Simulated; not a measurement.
The input, for the program:

```yaml
crystal:
  periodic: [false, false, false]
  atoms:
    - {symbol: Be, position_ang: [0.193517, 0.000000, 2.264893]}
    - {symbol: Mg, position_ang: [-0.241980, 0.000000, -0.282868]}
    - {symbol: H, position_ang: [0.048462, 0.000000, -1.982025]}
basis:
  gaussian: {orbitals: STO-3G}
correlation: {method: fic_mrcisd_q, electrons: outside_noble_gas, active_space: {window: {electrons: 3, orbitals: 3}}}
magnetization: {spin_polarized: true, initial_magnetization: 1}
```

```sh
$ dft run in.yaml --threads 1 --pin off --events-out ev --progress --plain --max-ram 2393MiB
```

What does the program do with this input?

Refused. The input was made wrong on purpose (active space on unrestricted orbitals), so the run isn't a sound calculation of what was asked.
```
Error: invalid value for `correlation.active_space`: it starts from restricted Hartree–Fock orbitals; set hamiltonian.xc: hf without magnetization.spin_polarized
```

The run behind this (3 atoms in its input) lasted 0.03 s of wall time on one thread of AMD EPYC 7B13. The host was shared with other jobs. The program was a development build.
